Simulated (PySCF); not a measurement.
Bonds to the group Y in Y-Sn(OCH3)3. Gas-phase values, no solvent. Each species was relaxed from one start; no search for lower structures was made at this level. In the def2 sets, heavy atoms carry core potentials. Strings in code marks are SMILES. Quantity: electronic energy of homolysis of the metal–ligand bond (relaxed doublet parts, no counterpoise, zero-point or spin–orbit term). Level 1: PBE-D3(BJ)/def2-SVP // PBE0-D3(BJ)/def2-SVP (PySCF). Level 2: PBE0-D3(BJ)/def2-SVP (PySCF). In def2-SVP the basis set superposition error makes bonds too strong.

```tsv
case	level 1 (kcal/mol)	level 2 (kcal/mol)
tert-butyl: `C[O][Sn]([O]C)([O]C)[C](C)(C)C`	51.1	withheld
trifluoromethyl: `C[O][Sn]([O]C)([O]C)[C](F)(F)F`	51.6	55.6
isopropyl: `C[O][Sn]([O]C)([O]C)[CH](C)C`	53.7	59.3
n-butyl: `CCC[CH2][Sn]([O]C)([O]C)[O]C`	58.3	63.8
methyl: `C[O][Sn]([CH3])([O]C)[O]C`	62.7	67.7
vinyl: `C=[CH][Sn]([O]C)([O]C)[O]C`	66.7	72.7
```

Fit level 2 = a + b·x to the 5 complete rows by least squares, with x = level 1 in kcal/mol. Give a, b and the rms residual, and predict the withheld value.

Means of the 5 rows: x̄ = 58.6, ȳ = 63.82 kcal/mol. Σ(x − x̄)² = 155.52 and Σ(x − x̄)(y − ȳ) = 167.53, so b = 1.077 and a = ȳ − b·x̄ = 0.71 kcal/mol. The rms residual is 0.54 kcal/mol. At x = 51.1, just below the x range of the fitted rows, the line gives 55.7 kcal/mol. The run for tert-butyl: `C[O][Sn]([O]C)([O]C)[C](C)(C)C` gave 56.7 kcal/mol, so the line is off by 1.0 kcal/mol, within twice the rms residual.

Codes: PySCF.
